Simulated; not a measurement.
## TlInTe2 (I4/mcm, No. 140): smallest direct gap on the k points sampled by level of theory

No measured gap is used here.

```csv
level (code),value (eV),cell (Å³/atom)
LDA,0.50,32.38
PBEsol+SOC,0.33,32.38
r²SCAN+SOC,0.71,32.38
r²SCAN+rVV10,0.93,32.78
PBE0,1.63,32.38
r²SCAN0,1.91,32.38
r²SCANh,1.33,32.38
```

On the k points sampled, the smallest gap at these levels is indirect and lower. These points differ between the levels, and a gap is too high where they miss a band edge: under LDA the 6×6×6 mesh alone gives 0.40 eV, a search for the band edges 0.28 eV. The r²SCAN+rVV10 and +SOC values are from a mesh and added points without a search for the band edges. The gaps are LDA 0.28, PBEsol+SOC 0.30, r²SCAN+SOC 0.67, r²SCAN+rVV10 0.82, PBE0 1.46, r²SCAN0 1.82, r²SCANh 1.19 eV. Computed values are for a static lattice. Spin–orbit coupling is included only where a level's name says +SOC; with heavier elements it mostly lowers gaps and can invert bands.  Values are at the measured cell; r²SCAN+rVV10 at the level's own equilibrium cell. Cutoffs and k meshes differ between the levels. The program's density-functional and Hartree–Fock values are scalar-relativistic unless marked +SOC, with PAW data made under PBE.

The program is a code for electronic structure.
